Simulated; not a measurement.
Zinc-blende GaP: surface energy of the (110) face (lowest termination tried) by level of theory

No measured value is used here.

| level (code) | value (J/m²) |
|---|---|
| PBE | 0.75 |
| PBEsol | 0.89 |
| r²SCAN | 0.91 |

Computed faces are unreconstructed. Each level is taken at its own relaxed cell. The program's density-functional and Hartree–Fock values are scalar-relativistic unless marked +SOC, with PAW data made under PBE.

The program is a first-principles code.
